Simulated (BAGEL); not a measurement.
**HF/cc-pVTZ (density fitting with cc-pvqz-jkfit) run of [BF2]+ (SMILES F[B+]F)**

Aim: the vertical singlet–triplet gap of [BF2]+ at HF/cc-pVTZ (density fitting with cc-pvqz-jkfit), from 2 runs. 

Program for the calculation: BAGEL 1.2.2.

4 further runs of the same task are left out: 2 that didn't finish, 2 set aside as unsound or not needed.

### 1 The structure to begin with

The species is [BF2]+ (3 atoms), meant as a singlet with charge +1. SMILES: `F[B+]F`. Geometry: relaxed at PBE0-D4/def2-TZVP.

Bond lengths: F1–B2 1.226 Å, B2–F3 1.226 Å. Angles: F1–B2–F3 180.0°.

### 2 The energy at HF/cc-pVTZ (density fitting with cc-pvqz-jkfit)

job.json reads:

```json
{ "bagel": [

{
  "title": "molecule",
  "basis": "cc-pvtz.json",
  "df_basis": "cc-pvqz-jkfit",
  "angstrom": true,
  "geometry": [
    { "atom": "F", "xyz": [    0.329710,    1.140520,    0.307700 ] },
    { "atom": "B", "xyz": [    0.000000,    0.000000,    0.000000 ] },
    { "atom": "F", "xyz": [   -0.329720,   -1.140520,   -0.307700 ] }
  ]
},
{
  "title": "hf",
  "charge": 1
},
{
  "title": "print",
  "file": "orbitals.molden",
  "orbitals": true
}

]}
```

The basis set cc-pVTZ is read from a file made from the Basis Set Exchange's data (not shown).

Run with:

```bash
$ BAGEL_NUM_THREADS=1 BAGEL job.json > job.out
```

Output:

```text
* using 1 threads per process

  ===============================================================
  ===============================================================

  *** Geometry ***

  { "atom" : "F", "xyz" : [      0.623062,      2.155270,      0.581469 ] },
  { "atom" : "B", "xyz" : [      0.000000,      0.000000,      0.000000 ] },
  { "atom" : "F", "xyz" : [     -0.623080,     -2.155270,     -0.581469 ] },

  Number of auxiliary basis functions:      318

  Since a DF basis is specified, we compute 2- and 3-index integrals:
    o Being stored without compression. Storage requirement is 0.021 GB

  Number of basis functions:       90
  Number of electrons      :       23

    * METHOD: MOLECULE                             0.10

  *** RHF ***

  === Nuclear Repulsion ===
    56.3069692871

      * DIIS with orbital gradients will be used.

  === RHF iteration (cc-pvtz.json) ===
      0       -223.17277401          0.02713178           0.03
      1       -223.30664633          0.01878695           0.03
      2       -223.39994346          0.00099810           0.03
      3       -223.40033107          0.00023693           0.03
      4       -223.40035525          0.00006483           0.03
      5       -223.40035792          0.00001022           0.03
      6       -223.40035800          0.00000177           0.03
      7       -223.40035800          0.00000022           0.03
      8       -223.40035800          0.00000007           0.03
      9       -223.40035800          0.00000001           0.03
     10       -223.40035800          0.00000000           0.03
    * SCF iteration converged.

    * Permanent dipole moment:
           (   -0.000013,    -0.000002,    -0.000001) a.u.

    * METHOD: HF                                   0.35

    * METHOD: PRINT                                0.01

  ===============================================================
```

Run time: 0.67 s. Hardware: 1 thread of Arm Neoverse V2, shared host.

### 3 The triplet at the same level

hf.json reads:

```json
{ "bagel": [

{
  "title": "molecule",
  "basis": "cc-pvtz.json",
  "df_basis": "cc-pvqz-jkfit",
  "angstrom": true,
  "geometry": [
    { "atom": "F", "xyz": [    0.329710,    1.140520,    0.307700 ] },
    { "atom": "B", "xyz": [    0.000000,    0.000000,    0.000000 ] },
    { "atom": "F", "xyz": [   -0.329720,   -1.140520,   -0.307700 ] }
  ]
},
{ "title": "uhf", "charge": 1, "nopen": 2 },
{ "title": "print", "file": "orbitals.molden", "orbitals": true }

]}
```

The basis set cc-pVTZ is read from a file made from the Basis Set Exchange's data (not shown).

Run with:

```bash
$ BAGEL_NUM_THREADS=1 BAGEL hf.json > hf.out
```

Output:

```text
* using 1 threads per process

  ===============================================================
  ===============================================================

  *** Geometry ***

  { "atom" : "F", "xyz" : [      0.623062,      2.155270,      0.581469 ] },
  { "atom" : "B", "xyz" : [      0.000000,      0.000000,      0.000000 ] },
  { "atom" : "F", "xyz" : [     -0.623080,     -2.155270,     -0.581469 ] },

  Number of auxiliary basis functions:      318

  Since a DF basis is specified, we compute 2- and 3-index integrals:
    o Being stored without compression. Storage requirement is 0.021 GB

  Number of basis functions:       90
  Number of electrons      :       23

    * METHOD: MOLECULE                             0.10

  *** Open-shell HF ***

  === Nuclear Repulsion ===
    56.3069692871

      * DIIS with orbital gradients will be used.

  === UHF iteration (cc-pvtz.json) ===
      0       -222.80514515          0.03347870           0.05
      1       -222.90888789          0.01859399           0.06
      2       -222.93255543          0.00992213           0.06
      3       -222.94227380          0.00102781           0.06
      4       -222.94345746          0.00039166           0.06
      5       -222.94368649          0.00014727           0.06
      6       -222.94372513          0.00002645           0.06
      7       -222.94372607          0.00000821           0.06
      8       -222.94372617          0.00000473           0.06
      9       -222.94372618          0.00000337           0.06
     10       -222.94372619          0.00000437           0.06
     11       -222.94372617          0.00000166           0.06
     12       -222.94372617          0.00000073           0.06
     13       -222.94372617          0.00000047           0.06
     14       -222.94372617          0.00000048           0.06
     15       -222.94372617          0.00000047           0.06
     16       -222.94372617          0.00000041           0.06
     17       -222.94372617          0.00000018           0.06
     18       -222.94372617          0.00000009           0.06
     19       -222.94372617          0.00000005           0.06
     20       -222.94372617          0.00000002           0.06
     21       -222.94372617          0.00000001           0.06
    * SCF iteration converged.

    * S^2 (UHF) is 2.0915

    * Permanent dipole moment:
           (   -0.000071,    -0.000004,    -0.000001) a.u.

    * METHOD: UHF                                  1.35

    * METHOD: PRINT                                0.01

  ===============================================================
```

It took 1.7 s on 1 thread of Arm Neoverse V2, shared host.

### 4 What came out

At HF/cc-pVTZ (density fitting with cc-pvqz-jkfit):

```
                                        quantity          value
                           singlet: total energy  -223.40036 Eh
                            singlet: HOMO energy      -28.29 eV
                            singlet: LUMO energy       -4.76 eV
                          singlet: HOMO–LUMO gap       23.52 eV
                           triplet: total energy  -222.94373 Eh
                                   triplet: ⟨S²⟩          2.091
vertical energy of the triplet above the singlet      12.426 eV
```

What this shows: At this shape the triplet lies 12.43 eV (287 kcal/mol) above the singlet.
